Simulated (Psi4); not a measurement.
# C3HF3 (3,3,3-trifluoroprop-1-yne) at HSE06/cc-pVDZ

Aim: the energy change on altering one bond length of C3HF3 (3,3,3-trifluoroprop-1-yne) at HSE06/cc-pVDZ, from 2 runs. 

The calculation is run with Psi4 1.11.

**1. Starting point**

C3HF3: 7 atoms, total charge 0, spin state singlet. SMILES: `C#CC(F)(F)F`. The shape is that of a PBE0-D4/def2-TZVP optimisation.

Bond lengths: C1–C2 1.195 Å, C2–C3 1.461 Å, C3–F4 1.335 Å, C3–F5 1.335 Å, C3–F6 1.335 Å, C1–H7 1.066 Å. Angles: C1–C2–C3 180.0°, C2–C3–F4 111.2°, C2–C3–F5 111.2°, C2–C3–F6 111.2°, F4–C3–F5 107.7°, F4–C3–F6 107.7°, F5–C3–F6 107.7°, C2–C1–H7 180.0°.

**2. Energy and forces at HSE06/cc-pVDZ**

job.dat reads:

```
memory 2.2 GB

molecule {
  C      1.240120    -1.224310     0.056870
  C      0.389860    -0.384860     0.017830
  C     -0.649470     0.641190    -0.029790
  F     -1.829820     0.117340    -0.368360
  F     -0.353670     1.586810    -0.924540
  F     -0.794980     1.236310     1.156350
  H      1.997970    -1.972480     0.091640
  symmetry c1
}

set basis cc-pVDZ
set reference rks
set puream true
set e_convergence 1e-09
set d_convergence 1e-08
set scf_type pk
set dft_radial_points 99
set dft_spherical_points 590

result, w = gradient('hse06', return_wfn=True)
oeprop(w, 'WIBERG_LOWDIN_INDICES', 'MULLIKEN_CHARGES', 'MAYER_INDICES', title='HSE06')
```

Launch:

```
psi4 -i job.dat -o job.out -n 1
```

job.out:

```text
Psi4 1.11 release

gradient() will perform analytic gradient computation.

   => Loading Basis Set <=

    Name: CC-PVDZ
    Role: ORBITAL
    Keyword: BASIS

         ---------------------------------------------------------
                                   SCF
                              RKS Reference
                        1 Threads,   2098 MiB Core
         ---------------------------------------------------------

  ==> Geometry <==

    Molecular point group: c1
    Full point group: C1

    Geometry (in Angstrom), charge = 0, multiplicity = 1:

       Center              X                  Y                   Z               Mass
    ------------   -----------------  -----------------  -----------------  -----------------
         C            1.695493062230    -1.673873889718     0.077751824464    12.000000000000
         C            0.845233062230    -0.834423889718     0.038711824464    12.000000000000
         C           -0.194096937770     0.191626110282    -0.008908175536    12.000000000000
         F           -1.374446937770    -0.332223889718    -0.347478175536    18.998403162730
         F            0.101703062230     1.137246110282    -0.903658175536    18.998403162730
         F           -0.339606937770     0.786746110282     1.177231824464    18.998403162730
         H            2.453343062230    -2.422043889718     0.112521824464     1.007825032230

  Running in c1 symmetry.

  Rotational constants: A =      0.19092  B =      0.09649  C =      0.09649 [cm^-1]
  Rotational constants: A =   5723.49061  B =   2892.59541  C =   2892.58966 [MHz]
  Nuclear repulsion =  231.021486174478355

  Charge       = 0
  Multiplicity = 1
  Electrons    = 46
  Nalpha       = 23
  Nbeta        = 23

  ==> Algorithm <==

  SCF Algorithm Type is PK.
  DIIS enabled.
  MOM disabled.
  Fractional occupation disabled.
  Guess Type is SAD.
  Energy threshold   = 1.00e-09
  Density threshold  = 1.00e-08
  Integral threshold = 1.00e-12

  ==> Primary Basis <==

  Basis Set: CC-PVDZ
    Blend: CC-PVDZ
    Number of shells: 39
    Number of basis functions: 89
    Number of Cartesian functions: 95
    Spherical Harmonics?: true
    Max angular momentum: 2

  ==> DFT Potential <==

   => LibXC <=

    Version 7.1.2

   => Composite Functional: HSE06 <=

    HSE06 Hyb-GGA Exchange-Correlation Functional

    Deriv               =              1
    GGA                 =           TRUE
    Meta                =          FALSE

    Exchange Hybrid     =           TRUE
    MP2 Hybrid          =          FALSE

   => Exchange Functionals <=

    1.0000   short-range part of the PBE (default w=0 gives PBEh) [omega = 0.1100]
    -0.2500   short-range part of the PBE (default w=0 gives PBEh) [omega = 0.1100]

   => Exact (HF) Exchange <=

    -0.2500            HF,LR [omega = 0.1100]
    0.2500               HF

   => Correlation Functionals <=

    1.0000   Perdew, Burke & Ernzerhof

   => LibXC Density Thresholds  <==

    XC_HYB_GGA_XC_HSE06:  1.00E-15

   => Molecular Quadrature <=

    Radial Scheme          =       TREUTLER
    Pruning Scheme         =           NONE
    Nuclear Scheme         =       TREUTLER

    Blocking Scheme        =         OCTREE
    BS radius alpha        =              1
    Pruning alpha          =              1
    Radial Points          =             99
    Spherical Points       =            590
    Total Points           =         388270
    Total Blocks           =           2795
    Max Points             =            256
    Max Functions          =             89
    Weights Tolerance      =       1.00E-15

  ==> Integral Setup <==

  Using in-core PK algorithm.
   Calculation information:
      Number of atoms:                   7
      Number of AO shells:              39
      Number of primitives:            137
      Number of atomic orbitals:        95
      Number of basis functions:        89

      Integral cutoff                 1.00e-12
      Number of threads:                 1

  Performing in-core PK
  Using 24066045 doubles for integral storage.
  We computed 282852 shell quartets total.
  Whereas there are 304590 unique shell quartets.

  Computing range-separated integrals for PK
  We computed 282852 wK shell quartets total.
  Whereas there are 304590 wK unique shell quartets.

  ==> DiskJK: Disk-Based J/K Matrices <==

    J tasked:                  Yes
    K tasked:                  Yes
    wK tasked:                 Yes
    Omega:               1.100E-01
    Memory [MiB]:              752
    Schwarz Cutoff:          1E-12

  Cached 100.0% of DFT collocation blocks in 0.802 [GiB].

  Minimum eigenvalue in the overlap matrix is 3.0132192149E-04.
  Reciprocal condition number of the overlap matrix is 7.4302172706E-05.
    Using symmetric orthogonalization.

  ==> Pre-Iterations <==

  SCF Guess: Superposition of Atomic Densities via on-the-fly atomic UHF (no occupation information).

   -------------------------
    Irrep   Nso     Nmo
   -------------------------
     A         89      89
   -------------------------
    Total      89      89
   -------------------------

  ==> Iterations <==

                        Total Energy        Delta E     RMS |[F,P]|

   @RKS iter SAD:  -413.58628069753865   -4.13586e+02   0.00000e+00
   @RKS iter   1:  -413.84315962811547   -2.56879e-01   6.57082e-03 DIIS/ADIIS
   @RKS iter   2:  -413.81216835934163    3.09913e-02   7.48388e-03 DIIS/ADIIS
   @RKS iter   3:  -413.99560545300369   -1.83437e-01   1.87804e-03 DIIS/ADIIS
   @RKS iter   4:  -414.00801871980650   -1.24133e-02   6.43418e-04 DIIS/ADIIS
   @RKS iter   5:  -414.00957599472912   -1.55727e-03   1.57499e-04 DIIS/ADIIS
   @RKS iter   6:  -414.00966368382876   -8.76891e-05   4.49537e-05 DIIS
   @RKS iter   7:  -414.00966966784915   -5.98402e-06   4.76968e-06 DIIS
   @RKS iter   8:  -414.00966972457701   -5.67279e-08   4.69965e-07 DIIS
   @RKS iter   9:  -414.00966972537452   -7.97513e-10   3.68438e-08 DIIS
   @RKS iter  10:  -414.00966972531040    6.41194e-11   5.54805e-09 DIIS
  Energy and wave function converged.

  ==> Post-Iterations <==

   Electrons on quadrature grid:
      Ntotal   =   45.9999998644 ; deviation = -1.356e-07

    Orbital Energies [Eh]
    ---------------------

    Doubly Occupied:

       1A    -24.808972     2A    -24.808950     3A    -24.808950
       4A    -10.489194     5A    -10.264019     6A    -10.256310
       7A     -1.347119     8A     -1.253117     9A     -1.253116
      10A     -0.819891    11A     -0.736338    12A     -0.640153
      13A     -0.606153    14A     -0.606152    15A     -0.551078
      16A     -0.475363    17A     -0.475363    18A     -0.437286
      19A     -0.437285    20A     -0.422313    21A     -0.412908
      22A     -0.320265    23A     -0.320265

    Virtual:

      24A     -0.011826    25A     -0.011826    26A      0.067636
      27A      0.202156    28A      0.211613    29A      0.221729
      30A      0.221731    31A      0.294861    32A      0.366330
      33A      0.423286    34A      0.423287    35A      0.520777
      36A      0.520777    37A      0.546905    38A      0.632628
      39A      0.632629    40A      0.665930    41A      0.834596
      42A      0.926299    43A      0.926302    44A      0.973227
      45A      0.973229    46A      1.018675    47A      1.029540
      48A      1.052917    49A      1.052917    50A      1.231829
      51A      1.241267    52A      1.241268    53A      1.271320
      54A      1.271329    55A      1.320295    56A      1.335201
      57A      1.335206    58A      1.348710    59A      1.411568
      60A      1.411572    61A      1.439841    62A      1.666732
      63A      1.666746    64A      1.724505    65A      1.824741
      66A      1.824752    67A      2.010626    68A      2.320266
      69A      2.320271    70A      2.340576    71A      2.340586
      72A      2.548034    73A      2.774104    74A      3.195590
      75A      3.482544    76A      3.522269    77A      3.522269
      78A      3.522918    79A      3.530390    80A      3.530391
      81A      3.656156    82A      3.659749    83A      3.659749
      84A      3.894226    85A      4.026875    86A      4.059645
      87A      4.059647    88A      4.088202    89A      4.088204

    Final Occupation by Irrep:
              A
    DOCC [    23 ]
    NA   [    23 ]
    NB   [    23 ]

  @RKS Final Energy:  -414.00966972531040

   => Energetics <=

    Nuclear Repulsion Energy =            231.0214861744783548
    One-Electron Energy =               -1030.4643751555167910
    Two-Electron Energy =                 422.2717421712100645
    DFT Exchange-Correlation Energy =     -36.8385229154820451
    Empirical Dispersion Energy =           0.0000000000000000
    VV10 Nonlocal Energy =                  0.0000000000000000
    Total Energy =                       -414.0096697253104026

Computation Completed

Properties will be evaluated at   0.000000,   0.000000,   0.000000 [a0]

Properties computed using the SCF density matrix

 Multipole Moments:

 ------------------------------------------------------------------------------------
     Multipole            Electronic (a.u.)      Nuclear  (a.u.)        Total (a.u.)
 ------------------------------------------------------------------------------------

 L = 1.  Multiply by 2.5417464519 to convert [e a0] to [Debye]
 Dipole X            :         -3.2082092            3.8209523            0.6127431
 Dipole Y            :          3.1672752           -3.7721937           -0.6049184
 Dipole Z            :         -0.1471022            0.1752039            0.0281017
 Magnitude           :                                                    0.8614929

 ------------------------------------------------------------------------------------

	total time  =         19 seconds =       0.32 minutes

         ------------------------------------------------------------
                                   SCF GRAD
         ------------------------------------------------------------

  ==> Geometry <==

    Molecular point group: c1
    Full point group: C1

    Geometry (in Angstrom), charge = 0, multiplicity = 1:

       Center              X                  Y                   Z               Mass
    ------------   -----------------  -----------------  -----------------  -----------------
         C            1.695493062230    -1.673873889718     0.077751824464    12.000000000000
         C            0.845233062230    -0.834423889718     0.038711824464    12.000000000000
         C           -0.194096937770     0.191626110282    -0.008908175536    12.000000000000
         F           -1.374446937770    -0.332223889718    -0.347478175536    18.998403162730
         F            0.101703062230     1.137246110282    -0.903658175536    18.998403162730
         F           -0.339606937770     0.786746110282     1.177231824464    18.998403162730
         H            2.453343062230    -2.422043889718     0.112521824464     1.007825032230

  Nuclear repulsion =  231.021486174478355

  ==> Basis Set <==

  Basis Set: CC-PVDZ
    Blend: CC-PVDZ
    Number of shells: 39
    Number of basis functions: 89
    Number of Cartesian functions: 95
    Spherical Harmonics?: true
    Max angular momentum: 2

  ==> DirectJKGrad: Integral-Direct SCF Gradients <==

    Gradient:                    1
    J tasked:                  Yes
    K tasked:                  Yes
    wK tasked:                 Yes
    Omega:               1.100E-01
    Integrals threads:           1
    Schwarz Cutoff:          1E-12

  ==> DFT Potential <==

   => LibXC <=

    Version 7.1.2

   => Composite Functional: HSE06 <=

    HSE06 Hyb-GGA Exchange-Correlation Functional

    Deriv               =              1
    GGA                 =           TRUE
    Meta                =          FALSE

    Exchange Hybrid     =           TRUE
    MP2 Hybrid          =          FALSE

   => Exchange Functionals <=

    1.0000   short-range part of the PBE (default w=0 gives PBEh) [omega = 0.1100]
    -0.2500   short-range part of the PBE (default w=0 gives PBEh) [omega = 0.1100]

   => Exact (HF) Exchange <=

    -0.2500            HF,LR [omega = 0.1100]
    0.2500               HF

   => Correlation Functionals <=

    1.0000   Perdew, Burke & Ernzerhof

   => LibXC Density Thresholds  <==

    XC_HYB_GGA_XC_HSE06:  1.00E-15

   => Molecular Quadrature <=

    Radial Scheme          =       TREUTLER
    Pruning Scheme         =           NONE
    Nuclear Scheme         =       TREUTLER

    Blocking Scheme        =         OCTREE
    BS radius alpha        =              1
    Pruning alpha          =              1
    Radial Points          =             99
    Spherical Points       =            590
    Total Points           =         388270
    Total Blocks           =           2795
    Max Points             =            256
    Max Functions          =             89
    Weights Tolerance      =       1.00E-15

  -Total Gradient:
     Atom            X                  Y                   Z
    ------   -----------------  -----------------  -----------------
       1       -0.013744411924     0.013567394217    -0.000629455753
       2        0.017099659479    -0.016880705596     0.000784197460
       3       -0.001661869558     0.001640793911    -0.000075188496
       4        0.003606666130     0.001867477141     0.001087084601
       5       -0.001130505253    -0.002846972708     0.002859896390
       6        0.000278881702    -0.001720210408    -0.003820048933
       7       -0.004460590487     0.004404579975    -0.000204834057

	total time  =         10 seconds =       0.17 minutes

Properties will be evaluated at   0.000000,   0.000000,   0.000000 [a0]

Properties computed using the HSE06 density matrix

  Mulliken Charges: (a.u.)
   Center  Symbol    Alpha    Beta     Spin     Total
       1     C     3.16063  3.16063  0.00000 -0.32126
       2     C     2.87144  2.87144  0.00000  0.25711
       3     C     2.74978  2.74978  0.00000  0.50044
       4     F     4.57730  4.57730  0.00000 -0.15460
       5     F     4.57730  4.57730  0.00000 -0.15460
       6     F     4.57730  4.57730  0.00000 -0.15460
       7     H     0.48625  0.48625  0.00000  0.02749

   Total alpha = 23.00000, Total beta = 23.00000, Total charge = -0.00000

  Mayer Bond Indices:

  Irrep: 1 Size: 7 x 7

                 1                   2                   3                   4                   5

    1     0.00000000000000     2.51409764448790     0.00910580610802     0.02490867035164     0.02490508062314
    2     2.51409764448790     0.00000000000000     0.96751150082466     0.01933464884981     0.01934595646034
    3     0.00910580610802     0.96751150082466     0.00000000000000     1.15854010162505     1.15853147264076
    4     0.02490867035164     0.01933464884981     1.15854010162505     0.00000000000000     0.01903419882963
    5     0.02490508062314     0.01934595646034     1.15853147264076     0.01903419882963     0.00000000000000
    6     0.02491034731659     0.01933060687400     1.15854453206197     0.01903496773668     0.01903455818331
    7     1.07429316025034    -0.06058622055902     0.00328774401734     0.00041591534031     0.00041579602887

                 6                   7

    1     0.02491034731659     1.07429316025034
    2     0.01933060687400    -0.06058622055902
    3     1.15854453206197     0.00328774401734
    4     0.01903496773668     0.00041591534031
    5     0.01903455818331     0.00041579602887
    6     0.00000000000000     0.00041597162500
    7     0.00041597162500     0.00000000000000

  Atomic Valences:

 #  #
 Irrep: 1
      1:    3.672220709137629
      2:    3.479034136937700
      3:    4.455521157277793
      4:    1.241268502733105
      5:    1.241267062766051
      6:    1.241270983797552
      7:    1.018242366702851

  Wiberg Bond Indices using Orthogonal Lowdin Orbitals:

  Irrep: 1 Size: 7 x 7

                 1                   2                   3                   4                   5

    1     0.00000000000000     2.97724256985900     0.16943212750301     0.02710824843468     0.02710658733473
    2     2.97724256985900     0.00000000000000     1.12843283649642     0.07221013666509     0.07220860367264
    3     0.16943212750301     1.12843283649642     0.00000000000000     1.49347378839191     1.49347666597772
    4     0.02710824843468     0.07221013666509     1.49347378839191     0.00000000000000     0.05948110006764
    5     0.02710658733473     0.07220860367264     1.49347666597772     0.05948110006764     0.00000000000000
    6     0.02710952262356     0.07221170833537     1.49347629963144     0.05948035366698     0.05948080401179
    7     0.98034250383710     0.11740286492861     0.00891415902336     0.00102490779861     0.00102488065565

                 6                   7

    1     0.02710952262356     0.98034250383710
    2     0.07221170833537     0.11740286492861
    3     1.49347629963144     0.00891415902336
    4     0.05948035366698     0.00102490779861
    5     0.05948080401179     0.00102488065565
    6     0.00000000000000     0.00102493531631
    7     0.00102493531631     0.00000000000000

  Atomic Valences:

 #  #
 Irrep: 1
      1:    4.208341559592088
      2:    4.439708719957133
      3:    5.787205877023863
      4:    1.712778535024912
      5:    1.712778641720162
      6:    1.712783623585461
      7:    1.109734251559632

    Psi4 run time: 0:00:28.12
```

It took 29 s on 1 thread of AMD EPYC 9R45 (Zen 5), shared host; peak memory 1.3 GiB.

(Continued in part 2 of 2.)
